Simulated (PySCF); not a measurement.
The aim was a calculation of CH$_{3}$Cl, triplet, at the geometry of the source list (a higher spin typed on purpose: for a closed-shell molecule this is an excited state) with MN15/def2-SVP in PySCF.

PySCF was given this input:
```python
from pyscf import gto, scf, dft

mol = gto.M(
    atom='''
C    -0.149500   -0.008000   -0.003900
Cl    1.620700    0.086600    0.042100
H    -0.435900   -0.647800   -0.832500
H    -0.493700   -0.425300    0.937000
H    -0.541500    0.994500   -0.142800
''',
    basis='def2-svp',
    charge=0,
    spin=2,
    verbose=4,
)

mf = dft.UKS(mol)
mf0 = mf
mf = mf0.density_fit(auxbasis='def2-universal-jkfit')
mf0.xc = 'mn15'
mf.kernel()
```

What the program printed (banner, timings and long lists left out):

```
cycle= 29 E= -497.788605919444  delta_E= 1.05e-05  |g|= 0.0421  |ddm|= 1.05

cycle= 30 E= -497.788546119652  delta_E= 5.98e-05  |g|= 0.0431  |ddm|= 0.957

cycle= 31 E= -497.788531864685  delta_E= 1.43e-05  |g|= 0.0433  |ddm|= 0.0239

cycle= 32 E= -497.78853005631  delta_E= 1.81e-06  |g|= 0.0434  |ddm|= 0.0732

cycle= 33 E= -497.788440617117  delta_E= 8.94e-05  |g|= 0.0448  |ddm|= 0.0917

cycle= 34 E= -497.78851279958  delta_E= -7.22e-05  |g|= 0.0436  |ddm|= 0.0332

cycle= 35 E= -497.788556713986  delta_E= -4.39e-05  |g|= 0.0427  |ddm|= 1.08

cycle= 36 E= -497.78860163703  delta_E= -4.49e-05  |g|= 0.042  |ddm|= 0.0479

cycle= 37 E= -497.788355095399  delta_E= 0.000247  |g|= 0.0458  |ddm|= 0.16

cycle= 38 E= -497.788497653461  delta_E= -0.000143  |g|= 0.0437  |ddm|= 0.0907

cycle= 39 E= -497.788373353134  delta_E= 0.000124  |g|= 0.0457  |ddm|= 1.04

cycle= 40 E= -497.788412963086  delta_E= -3.96e-05  |g|= 0.0451  |ddm|= 0.0232

cycle= 41 E= -497.788456563676  delta_E= -4.36e-05  |g|= 0.0445  |ddm|= 0.0303

cycle= 42 E= -497.788298497605  delta_E= 0.000158  |g|= 0.0468  |ddm|= 0.0474

cycle= 43 E= -497.788151643771  delta_E= 0.000147  |g|= 0.0489  |ddm|= 0.062

cycle= 44 E= -497.788525808227  delta_E= -0.000374  |g|= 0.0434  |ddm|= 0.953

cycle= 45 E= -497.788503395495  delta_E= 2.24e-05  |g|= 0.0436  |ddm|= 0.339

cycle= 46 E= -497.788477636835  delta_E= 2.58e-05  |g|= 0.044  |ddm|= 0.0928

cycle= 47 E= -497.788354990216  delta_E= 0.000123  |g|= 0.0458  |ddm|= 0.0726

cycle= 48 E= -497.788369172491  delta_E= -1.42e-05  |g|= 0.0456  |ddm|= 0.0514

cycle= 49 E= -497.788361100291  delta_E= 8.07e-06  |g|= 0.0457  |ddm|= 0.0043

cycle= 50 E= -497.788475232403  delta_E= -0.000114  |g|= 0.044  |ddm|= 0.277
SCF not converged.
SCF energy = -497.788475232403 after 50 cycles  <S^2> = 2.0009637  2S+1 = 3.0006424
```

Problem. What went wrong, and how is it mended?

Solution. xc was set on the first object after density_fit() had made a second one, so the object that ran kept the default functional, LDA,VWN, and the printed energies are not MN15 ones. The slip raises no error of its own; here the LDA run, with its β HOMO and LUMO nearly degenerate, also doesn't converge: `SCF not converged.`. Mend: set xc on the object that is run, either ahead of density_fit() or, as here, with density fitting left out.
```diff
 mf = dft.UKS(mol)
-mf0 = mf
-mf = mf0.density_fit(auxbasis='def2-universal-jkfit')
-mf0.xc = 'mn15'
+mf.xc = 'mn15'
 mf.kernel()
```
The mended run (MN15, no density fitting) converges to -499.45694 Eh.
